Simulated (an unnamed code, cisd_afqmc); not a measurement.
System: HF, charge 0, singlet. HF (fluorane, SMILES F).
B3LYP-D3(BJ)/def2-TZVP minimum from the unnamed code:
```xyz
2

F      0.0000     0.0000    -0.0925
H      0.0000     0.0000     0.8321
```

Atomisation energy term by term, kcal/mol (programs: unnamed code, cisd_afqmc). Open shells are spin-unrestricted; no spin-orbit coupling. Cores are frozen in correlated methods. Rows without X2C or -DK are non-relativistic. AFQMC/CISD: phaseless, guided by CISD from CCSD amplitudes; bars are statistical, one sigma. Outlying blocks are dropped, and bars are widened where a walk drifts. Over all cases where full CI ran beside it in this data, AFQMC minus full CI had a median of +0.1 mEh and passed +0.4 mEh in a tenth of the cases. CBS(X,Y): correlation extrapolated as X^-3, Hartree-Fock from the larger set (Q,5: extrapolated as (X+1)exp(-9√X)). A bracket is a step between two methods taken in the basis named. '+ core + X2C': CCSD(T) terms for core correlation (cc-pwCVTZ) and scalar relativity (cc-pVTZ-DK). Full CI freezes restricted core orbitals, also for open shells; the composite that ends in it estimates full CI at the basis-set limit. For partners of very few electrons the exact lower level stands in for a higher one.

| term | basis | kcal/mol |
|---|---|---|
| Hartree-Fock | CBS(cc-pVQZ,cc-pV5Z) | 96.66 |
| CCSD correlation | CBS(cc-pVQZ,cc-pV5Z) | 42.76 |
| (T) | CBS(cc-pVQZ,cc-pV5Z) | 2.26 |
| CCSDT(Q) - CCSD(T) | cc-pV5Z | -0.02 |
| FCI - CCSDT(Q) | cc-pVDZ | 0.01 |
| core correlation | cc-pwCVTZ | 0.21 |
| scalar relativity | X2C, cc-pVTZ-DK | -0.20 |
| minus zero-point energy | B3LYP-D3(BJ)/def2-TZVP, harmonic | -5.83 |
| sum: D0 |  | 135.9 |

The step beyond CCSD(T) by other levels: FCI in cc-pVDZ 0.21; CCSDTQ in cc-pVDZ 0.19; AFQMC/CISD in cc-pVDZ 0.15 ± 0.12; CCSDT(Q) in cc-pVDZ 0.20; CCSDTQ in cc-pVTZ 0.00; AFQMC/CISD in cc-pVTZ 0.12 ± 0.13; CCSDT(Q) in cc-pVTZ 0.02; AFQMC/CISD in cc-pVQZ 0.03 ± 0.19; CCSDT(Q) in cc-pVQZ -0.01 kcal/mol.
